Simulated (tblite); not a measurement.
Run record: tight-binding relaxation, `Clc1cnsc1`.

Computed with GFN2-xTB geometry optimisation, gas phase (tblite 0.8.0). Start geometry: from a force field or distance geometry. The input is one job of a driver script: a line of settings, then coordinates in Å.

Command:
```bash
OMP_NUM_THREADS=1 python probes_run.py task.json out
```

Input:
```
{"job": {"kind": "relax", "xc": "GFN2-xTB", "basis": "xTB"}, "charge": 0, "multiplicity": 1}
Cl     0.082000     2.371000    -0.040400
C      0.032400     0.597900    -0.020200
C     -1.095400    -0.116500    -0.038300
N     -1.005800    -1.417500    -0.024000
S      0.701000    -1.873000     0.064300
C      1.180100    -0.134500     0.042800
H     -2.105200     0.384800    -0.091800
H      2.220000     0.197100     0.083100
```

Output:
```
step      E/eV     max force
  0    -493.18499    4.367
  1    -493.55326    1.853
  2    -493.64387    1.018
  3    -493.67977    0.541
  4    -493.68803    0.353
  5    -493.69849    0.266
  6    -493.70323    0.278
  7    -493.70910    0.197
  8    -493.71126    0.105
  9    -493.71195    0.051
 10    -493.71212    0.050
 11    -493.71221    0.038
 12    -493.71226    0.018
 13    -493.71228    0.014
 14    -493.71229    0.014
 15    -493.71230    0.015
 16    -493.71231    0.012
 17    -493.71232    0.008
```

«max force» is the largest atomic force in eV/Å.

Task: From which step on does the largest force stay under 0.1 eV/Å, and how much energy is left to gain from there?

Result: From step 9 (0.051 eV/Å), 0.4 meV above the end.

Summary of the converged run: energy lowered by 12.2 kcal/mol over 17 steps; largest atomic force 0.008 eV/Å at the end.

Task: Where do the atoms end?

Result: 0.072 Å rms from the input after alignment:
```
atom  x, y, z in Å
Cl1    0.1060    2.3765   -0.0420
C2     0.0641    0.6636   -0.0123
C3    -1.1185   -0.1103   -0.0454
N4    -0.9358   -1.4000   -0.0148
S5     0.6470   -1.7766    0.0547
C6     1.1648   -0.1483    0.0455
H7    -2.1178    0.2837   -0.0918
H8     2.1993    0.1209    0.0816
```

The run took under 0.1 s wall on one thread of an Arm Neoverse V1, shared host with 32 logical CPUs at a one-minute load of 17.
Labels such as C1 count atoms from 1, the log's own numbers from 0.
